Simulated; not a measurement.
Computed with an electronic-structure code on PBE0-D4/def2-TZVP structures; ΔE is electronic, products minus reactants. CCSD(T)/CBS is the MP2 limit (def2-TZVPP, def2-QZVPP) plus CCSD(T) − MP2 in def2-TZVPP, frozen cores. Functionals use def2-TZVPP. B3LYP here is the variant with VWN-RPA as its local correlation; programs differ in this. Each species was taken in one conformer, which may not be the lowest.

Reaction (isomerisation): `CC1C=NCO1` → `CN(C)C#CO`

`CC1C=NCO1`:

```xyz
13

C     1.435    0.958    0.074
C    -0.031    0.608    0.238
C    -0.698    0.135   -1.021
N    -1.215   -1.013   -0.932
C    -0.985   -1.475    0.412
O    -0.204   -0.504    1.094
H     1.983    0.119   -0.360
H     1.552    1.830   -0.574
H     1.874    1.193    1.045
H    -0.568    1.481    0.644
H    -0.740    0.718   -1.938
H    -1.948   -1.616    0.920
H    -0.455   -2.434    0.397
```

`CN(C)C#CO`:

```xyz
13

C     1.616    0.281   -0.135
N     0.329   -0.384   -0.085
C     0.141   -1.248    1.063
C    -0.734    0.349   -0.458
C    -1.689    0.971   -0.839
O    -2.720    1.716   -1.157
H     2.410   -0.467   -0.078
H     1.751    0.997    0.689
H     1.708    0.817   -1.079
H    -0.800   -1.786    0.960
H     0.124   -0.689    2.011
H     0.957   -1.974    1.105
H    -3.092    1.416   -1.995
```

| level | ΔE (kJ/mol) | difference from CCSD(T)/CBS |
| --- | --- | --- |
| PBE-D4 | 205.4 | -12.3 |
| r2SCAN-D4 | 217.4 | -0.3 |
| ωB97M-V | 215.6 | -2.1 |
| r2SCAN | 216.9 | -0.8 |
| PBE0 | 214.0 | -3.7 |
| B3LYP | 196.0 | -21.7 |
| HF/def2-TZVPP | 216.2 | -1.5 |
| SCS-MP2/def2-TZVPP | 213.6 | -4.1 |
| HF/def2-QZVPP | 216.2 | -1.5 |
| HF/CBS(def2) | 216.2 | -1.5 |
| CCSD(T)/CBS | 217.7 | 0 |

Largest T1 diagnostic among the species: 0.012.

The D4 term adds +4.9 kJ/mol with B3LYP and +2.3 kJ/mol with PBE0; it sums over pairs of atoms, weighted by their polarisabilities, and B3LYP, whose exchange is more repulsive, gets the larger term. From PBE to PBE0 (25 % exact exchange), in def2-TZVPP and without D4, ΔE moves by +11.6 kJ/mol.

CCSD(T)/CBS has its own doubt, a few kJ/mol and more with outer-core shells, so smaller differences from it don't rank the levels.

Wall times of runs on species here (13 atoms): PBE-D4/def2-TZVPP single point (2 runs), 2.4 to 2.8 s each; r2SCAN-D4/def2-TZVPP single point (2 runs), 3.1 to 4 s each; B97M-V/def2-TZVPP single point, 6.5 s; PBE0-D4/def2-TZVP relaxation (2 runs), 23 to 31 s each; MP2/def2-QZVPP single point (2 runs), 26 to 29 s each; CCSD(T)/def2-TZVPP single point (2 runs), 3 to 3.1 min each. They ran on 4 threads of Intel Xeon Platinum 8488C (where recorded). Some hosts were shared, and the program was a development build.
